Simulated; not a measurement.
Zinc-blende HgS (metastable phase), treated with r²SCAN0 (plane waves, PAW).

Settings: plane-wave cutoff 520 eV, 8×8×8 k mesh, Fermi–Dirac smearing 0.01 eV, scalar-relativistic PAW data made under PBE.

Cell (measured lattice):

HgS is modelled in the cubic space group F-43m (No. 216), the zinc blende structure, Pearson symbol cF8. Lattice parameters: a = b = c = 5.8410 Å, α = β = γ = 90.00°. Hg on 4a is surrounded by 4 S at 2.529 Å (tetrahedral). S on 4d sees 4 Hg at 2.529 Å (tetrahedral). (Neighbours: up to the widest gap in distance over summed covalent radii, below 1.35, at either atom; cation-cation and far metal-metal contacts left out.)
(The calculation used a cell of 2 atoms; values per cell refer to that cell.)

### Question
What does this level give for the band gap?

### Answer

- band gap: 1.16 eV (on the SCF k mesh)

Note: cell and atoms aren't relaxed at this level (pressure 1.7 GPa).

Spin–orbit coupling is not included.
